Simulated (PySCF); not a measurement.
Spectrum to structure. Method used: TDDFT CAM-B3LYP/def2-SVPD, vertical, gas phase, core orbitals frozen in the response in PySCF. Geometries: PBE0-D3(BJ)/def2-SVP, one conformer each.

| state | ν̃ (cm⁻¹) | f | main configurations (H = HOMO, L = LUMO) |
| --- | --- | --- | --- |
| S1 | 57970 | 0.080 | H→L (49%), H→L+2 (24%), H→L+1 (20%) |
| S2 | 58890 | 0.289 | H→L+1 (41%), H→L (41%), H→L+2 (11%) |
| S3 | 59730 | 0.035 | H→L+2 (51%), H→L+1 (31%), H→L+4 (12%) |
| S4 | 62470 | 0.017 | H→L+3 (78%), H→L+4 (12%) |
| S5 | 67440 | 0.012 | H→L+4 (69%), H→L+3 (12%) |
| S6 | 70800 | 0.0008 | H-1→L (36%), H-3→L (21%), H-3→L+1 (18%) |
| S7 | 71480 | 0.0085 | H→L+5 (76%) |
| S8 | 73730 | 0.0052 | H-2→L (49%), H-2→L+1 (19%), H-1→L (9%) |
| S9 | 75730 | 0.017 | H-1→L (33%), H→L+6 (32%), H-3→L (9%) |
| S10 | 75980 | 0.013 | H→L+6 (51%), H-1→L (16%), H-1→L+1 (12%) |

Task: Which candidate is it? All have the formula C4H7F.
A. `C/C=C(\C)F`
B. `FCC1CC1`
C. `CC/C=C/F`
D. `C/C=C(/C)F`
E. `C[C@@H]1C[C@H]1F`

Result: C. Its S1 lies at 7.19 eV; the nearest of the others has S1 at 6.63 eV. S1 is HOMO→LUMO (49%), HOMO→LUMO+2 (24%), HOMO→LUMO+1 (20%). Löwdin shares by element: HOMO carbon 72% or more, fluorine 15%; LUMO carbon 62% (atoms not listed hold the other 38%). At the same level the other candidates give, for their lowest levels:
- `C[C@@H]1C[C@H]1F`: 7.95 eV (f 0.006); 8.05 eV (f 0.012); 8.28 eV (f 0.008); 8.37 eV (f 0.011); 8.70 eV (f 0.020); T1 7.72 eV; HOMO -9.44, LUMO 1.49 eV
- `C/C=C(/C)F`: 6.46 eV (f 0.003); 7.35 eV (f 0.529); 7.42 eV (f 0.002); 7.70 eV (f 0.004); 8.49 eV (f 0.016); T1 4.36 eV; HOMO -8.24, LUMO 1.34 eV
- `C/C=C(\C)F`: 6.63 eV (f 0.000); 7.25 eV (f 0.467); 7.37 eV (f 0.000); 7.60 eV (f 0.016); 8.19 eV (f 0.008); T1 4.31 eV; HOMO -8.22, LUMO 1.37 eV
- `FCC1CC1`: 8.31 eV (f 0.010); 8.48 eV (f 0.002); 8.65 eV (f 0.011); 8.81 eV (f 0.037); 8.85 eV (f 0.015); T1 8.12 eV; HOMO -9.92, LUMO 1.50 eV

Shape of the structure used: `[CH3:1][CH2:2]/[CH:3]=[CH:4]/[F:5]`: C1–C2–C3–C4 119°.
Triplets come from the Tamm–Dancoff approximation.

Timing: 5 timed runs behind this (TDDFT CAM-B3LYP/def2-SVPD; inputs of 12 atoms) took 27 to 96 s of wall time each (median 45 s), on one thread of Arm Neoverse V1 or Intel Xeon Platinum 8375C (where recorded). Some hosts were shared, so the times are rough.
